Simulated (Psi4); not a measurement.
# M06-L/aug-cc-pVDZ (sweep point 8) run of C2H4F2 (1,2-difluoroethane)

What is the vertical ionisation energy of C2H4F2 (1,2-difluoroethane) at M06-L/aug-cc-pVDZ (sweep point 8)? 

The results are computed with Psi4 1.11.

2 further runs of the same task are left out: 2 that didn't finish.

## 1. Starting point

C2H4F2: 8 atoms, total charge 0, spin state singlet. SMILES: `FCCF`. The shape is that of a PBE0-D4/def2-TZVP optimisation. This is one conformer, not always the lowest.

Bond lengths: F1–C2 1.378 Å, C2–C3 1.498 Å, C3–F4 1.378 Å, C2–H5 1.094 Å, C2–H6 1.095 Å, C3–H7 1.095 Å, C3–H8 1.094 Å. Some angles: F1–C2–C3 110.9°, C2–C3–F4 110.9°, F1–C2–H5 108.2°, F1–C2–H6 108.3°, C3–C2–H5 110.5°, C3–C2–H6 109.4°, C2–C3–H7 109.4°, C2–C3–H8 110.5°, F4–C3–H7 108.3°, F4–C3–H8 108.2°.

## 2. A single-point energy at M06-L/aug-cc-pVDZ (sweep point 8)

Input file job.py:

```python
import psi4

psi4.set_memory(1600000000)
psi4.set_num_threads(1)
psi4.core.set_output_file('psi4.out', False)

molecule = psi4.geometry("""
0 1
F     -2.48001987     1.46561489     1.65163953
C     -0.21873580     1.35315729     0.36509509
C      0.41177132    -1.31540056    -0.33519962
F     -1.16809641    -2.17938335    -2.21636529
H     -0.38017510     2.52815120    -1.32815621
H      1.26658894     2.11263822     1.59088484
H      2.36007896    -1.40306496    -1.02948500
H      0.20860687    -2.56173163     1.30160556
units au
symmetry c1
""")

psi4.set_options({
    'basis': 'aug-cc-pVDZ',
    'puream': True,
    'scf_type': 'pk',
    'dft_radial_points': 99,
    'dft_spherical_points': 590,
})

result = psi4.energy('m06-l')
print(f'total energy {result:.8f} hartree = {result * 27.211386:.5f} eV')
for k, v in sorted(psi4.core.scalar_variables().items()):
    print(f'{k:45s} {v:18.10f}')
```

The run is started by

```console
$ python job.py
```

psi4.out, shortened:

```text
[...]
  Running in c1 symmetry.
[...]
  Nuclear repulsion =  128.134632075241342
[...]
  Multiplicity = 1
[...]
  Nalpha       = 17
  Nbeta        = 17
[...]
    Number of basis functions: 128
[...]
   @RKS iter   1:  -278.06270916147349   -3.29174e-01   5.14073e-03 DIIS/ADIIS
[...]
   @RKS iter   8:  -278.28614613921923   -4.92286e-08   4.22536e-07 DIIS
[...]
    Orbital Energies [Eh]
    ---------------------
    Doubly Occupied:
       1A    -24.512808     2A    -24.512804     3A    -10.146262
       4A    -10.146096     5A     -1.193244     6A     -1.184039
       7A     -0.744190     8A     -0.608825     9A     -0.490550
      10A     -0.488572    11A     -0.464706    12A     -0.433740
      13A     -0.424898    14A     -0.360844    15A     -0.316144
      16A     -0.314503    17A     -0.299808
[...]
  @RKS Final Energy:  -278.28614613921923
   => Energetics <=
    Nuclear Repulsion Energy =            128.1346320752413419
    One-Electron Energy =                -638.0307250455327903
    Two-Electron Energy =                 264.8748638326720766
    DFT Exchange-Correlation Energy =     -33.2649170015998550
    Empirical Dispersion Energy =           0.0000000000000000
    VV10 Nonlocal Energy =                  0.0000000000000000
    Total Energy =                       -278.2861461392192268
[...]
 Multipole Moments:
 ------------------------------------------------------------------------------------
     Multipole            Electronic (a.u.)      Nuclear  (a.u.)        Total (a.u.)
 ------------------------------------------------------------------------------------
 L = 1.  Multiply by 2.5417464519 to convert [e a0] to [Debye]
 Dipole X            :         -3.5042545            4.4835203            0.9792657
 Dipole Y            :         -0.6856213            0.8772153            0.1915940
 Dipole Z            :         -0.5424520            0.6940443            0.1515923
 Magnitude           :                                                    1.0092819
[...]
```

The script printed:

```text
total energy -278.28614614 hartree = -7572.55174 eV
CURRENT ENERGY                                   -278.2861461392
CURRENT REFERENCE ENERGY                         -278.2861461392
DD SOLVATION ENERGY                                 0.0000000000
DFT FUNCTIONAL TOTAL ENERGY                      -278.2861461392
DFT TOTAL ENERGY                                 -278.2861461392
DFT VV10 ENERGY                                     0.0000000000
DFT XC ENERGY                                     -33.2649170016
GRID ELECTRONS ALPHA                               17.0000003952
GRID ELECTRONS BETA                                17.0000003952
GRID ELECTRONS TOTAL                               34.0000007904
NUCLEAR REPULSION ENERGY                          128.1346320752
ONE-ELECTRON ENERGY                              -638.0307250455
PCM POLARIZATION ENERGY                             0.0000000000
PE ENERGY                                           0.0000000000
SCF ITERATION ENERGY                             -278.2861461392
SCF ITERATIONS                                      8.0000000000
SCF TOTAL ENERGY                                 -278.2861461392
TWO-ELECTRON ENERGY                               264.8748638327
XC GRID RADIAL POINTS                              99.0000000000
XC GRID SPHERICAL POINTS                          590.0000000000
XC GRID TOTAL POINTS                           447181.0000000000
```

It took 61 s on 1 thread of Intel Xeon at 2.70GHz, shared host; peak memory 0.87 GiB.

## 3. The doublet cation at the same level

Input file run.py:

```python
import psi4

psi4.set_memory('1600 MB')
psi4.set_num_threads(1)
psi4.core.set_output_file('c2h4f2.out', False)

mol = psi4.geometry("""
1 2
F     -2.48001987     1.46561489     1.65163953
C     -0.21873580     1.35315729     0.36509509
C      0.41177132    -1.31540056    -0.33519962
F     -1.16809641    -2.17938335    -2.21636529
H     -0.38017510     2.52815120    -1.32815621
H      1.26658894     2.11263822     1.59088484
H      2.36007896    -1.40306496    -1.02948500
H      0.20860687    -2.56173163     1.30160556
units au
symmetry c1
""")

psi4.set_options(dict(reference='uks', puream=True, scf_type='pk', dft_radial_points=99, dft_spherical_points=590, maxiter=100))

e = psi4.energy('m06-l/aug-cc-pVDZ', molecule=mol)
print(f'm06-l/aug-cc-pVDZ energy: {e:.10f} Eh')
```

The run is started by

```console
$ python run.py
```

c2h4f2.out, shortened:

```text
[...]
  Running in c1 symmetry.
[...]
  Nuclear repulsion =  128.134632075241342
[...]
  Multiplicity = 2
[...]
  Nalpha       = 17
  Nbeta        = 16
[...]
    Number of basis functions: 128
[...]
   @UKS iter   1:  -277.68411549620816    4.94193e-02   4.41571e-03 DIIS/ADIIS
[...]
   @UKS iter  11:  -277.85279641820676   -4.83063e-08   3.23097e-07 DIIS
[...]
   @S^2 Observed:                7.523357302E-01
[...]
    Orbital Energies [Eh]
    ---------------------
    Alpha Occupied:
       1A    -24.843408     2A    -24.843404     3A    -10.444387
       4A    -10.444220     5A     -1.506121     6A     -1.497211
       7A     -1.045220     8A     -0.894161     9A     -0.782248
      10A     -0.777427    11A     -0.772342    12A     -0.722181
      13A     -0.715324    14A     -0.680417    15A     -0.614340
      16A     -0.605334    17A     -0.597883
    Alpha Virtual:
      18A     -0.216091    19A     -0.189116    20A     -0.181113
      21A     -0.151306    22A     -0.139372    23A     -0.137368
      24A     -0.104194    25A     -0.087575    26A     -0.074792
[...]
  @UKS Final Energy:  -277.85279641820676
   => Energetics <=
    Nuclear Repulsion Energy =            128.1346320752413419
    One-Electron Energy =                -628.0108800955426887
    Two-Electron Energy =                 254.8602736633922632
    DFT Exchange-Correlation Energy =     -32.8368220612977311
    Empirical Dispersion Energy =           0.0000000000000000
    VV10 Nonlocal Energy =                  0.0000000000000000
    Total Energy =                       -277.8527964182067649
[...]
 Multipole Moments:
 ------------------------------------------------------------------------------------
     Multipole            Electronic (a.u.)      Nuclear  (a.u.)        Total (a.u.)
 ------------------------------------------------------------------------------------
 L = 1.  Multiply by 2.5417464519 to convert [e a0] to [Debye]
 Dipole X            :         -3.0385993            4.4835203            1.4449209
 Dipole Y            :         -0.5945134            0.8772153            0.2827019
 Dipole Z            :         -0.4703754            0.6940443            0.2236690
 Magnitude           :                                                    1.4892094
[...]
```

On the terminal:

```text
m06-l/aug-cc-pVDZ energy: -277.8527964182 Eh
```

Wall time 2.1 min (1 thread of Intel Xeon at 2.70GHz, shared host); peak memory 0.88 GiB.

## 4. Summary of results

At M06-L/aug-cc-pVDZ (sweep point 8):

| quantity | value |
| --- | --- |
| singlet C2H4F2: total energy | -278.28615 Eh |
| singlet C2H4F2: dipole moment | 2.57 D |
| singlet C2H4F2: HOMO energy | -8.16 eV |
| singlet C2H4F2: LUMO energy | -0.25 eV |
| singlet C2H4F2: HOMO–LUMO gap | 7.91 eV |
| doublet cation: total energy | -277.85280 Eh |
| doublet cation: HOMO energy (highest over α and β) | -15.97 eV |
| doublet cation: LUMO energy (lowest over α and β) | -15.43 eV |
| doublet cation: ⟨S²⟩ | 0.752 |
| vertical ionisation energy (to the doublet cation) | 11.792 eV |

What this shows: The vertical ionisation energy comes to 11.79 eV (272 kcal/mol). The negative HOMO energy of the first species, 8.16 eV, lies 3.63 eV below that difference.
